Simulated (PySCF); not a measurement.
Identify the unknown among the candidates.

All candidates are C5H13N.

- Rotational structure: rotational constants A, B, C: 4.530, 2.683, 2.410 GHz [GFN2-xTB]
- Dipole: 0.59 D [PBE0/pcSseg-1]
- 1H NMR: chemical shifts (computed TMS as zero) by class: 2.66 (1 H), 2.25 (6 H), 0.99 (6 H) ppm [GIAO PBE0/pcSseg-1]
- 13C NMR: chemical shifts (computed TMS as zero) by class: 57.6 (1 C), 41.5 (2 C), 18.4 (2 C) ppm [GIAO PBE0/pcSseg-1]
- NMR, other nuclei: isotropic shieldings of nuclei other than C and H, by class: 224 (1 N) ppm [GIAO PBE0/pcSseg-1]

The electronic properties come from PySCF, for the isolated species, density fitting. Levels stand in brackets. One conformer (not necessarily the lowest) at the GFN2-xTB geometry, without solvent, vibrations or thermal averaging. NMR classes are plain means over equivalent atoms (diastereotopic ones count apart unless rotation or inversion swaps them), as if these changed places fast.

Question: Which candidate is it?
A. `CC(C)[C@H](C)N`
B. `CC(C)N(C)C`
C. `CCCCNC`

Answer: B. It is `CC(C)N(C)C`. Numbering: `[CH3:1][CH:2]([CH3:3])[N:4]([CH3:5])[CH3:6]`. Its formula, C5H13N, gives 0 degrees of unsaturation, so no ring and no π bond. 5 carbons fall into 3 classes; from least to most shielded: sp3 carbon bound to nitrogen [C2] (57.6 ppm), N-methyl carbon [C5/C6] (41.5 ppm, 2 C, up to 10.5 ppm apart in this geometry), methyl carbon [C1/C3] (18.4 ppm, 2 C, up to 13.4 ppm apart in this geometry). Hydrogen classes from least to most shielded: 1 H on an sp3 carbon bound to nitrogen, C2 (2.66 ppm), 6 H on 2 N-methyl carbons, C5/C6 (2.25 ppm, a mean of values up to 0.7 ppm apart in this geometry), 6 H on 2 methyl carbons, C1/C3 (0.99 ppm, a mean of values up to 0.8 ppm apart in this geometry). The other shieldings belong to: 224 ppm, tertiary amine nitrogen [N4]. The optimised geometry has point group C1 and is an asymmetric top.

The others, at the same levels:
- `CCCCNC` fails: it has 5 carbon classes against 3; its computed 13C shifts are 59.2 (1 C), 40.4 (1 C), 38.7 (1 C), 25.6 (1 C), 17.1 (1 C) ppm, 1H shifts are 2.63 (3 H), 2.54 (2 H), 1.40 (2 H), 1.31 (2 H), 1.07 (3 H), -0.35 (1 H) ppm and rotational constant A is 15.712 GHz (against 4.530 GHz).
- `CC(C)[C@H](C)N` fails: it has 5 carbon classes against 3; its computed 13C shifts are 56.3 (1 C), 42.7 (1 C), 22.8 (1 C), 15.4 (1 C), 14.7 (1 C) ppm, 1H shifts are 2.77 (1 H), 1.28 (1 H), 0.96 (3 H), 0.90 (3 H), 0.80 (3 H), 0.62 (2 H) ppm and smallest rotational constant is 2.303 GHz (against 2.410 GHz).

Each candidate is one conformer, not necessarily the lowest. The conformers computed, where there is a choice (atom-mapped SMILES and torsion angles):
- `[CH3:1][CH:2]([CH3:3])[N:4]([CH3:5])[CH3:6]`: C1–C2–N4–C5 -75°
- `[CH3:1][CH2:2][CH2:3][CH2:4][NH:5][CH3:6]`: C1–C2–C3–C4 180°, C2–C3–C4–N5 177°, C3–C4–N5–C6 178°
- `[CH3:1][CH:2]([CH3:3])[C@H:4]([CH3:5])[NH2:6]`: C1–C2–C4–C5 56°, H–N6–C4–C2 67°, H–N6–C4–C2 -52°

Time and hardware: 4 timed runs behind this (inputs of 19 atoms) needed 16 to 44 s of wall time each, on one thread of Arm Neoverse N1 (where recorded). Some hosts were shared with other jobs, which can slow a run.
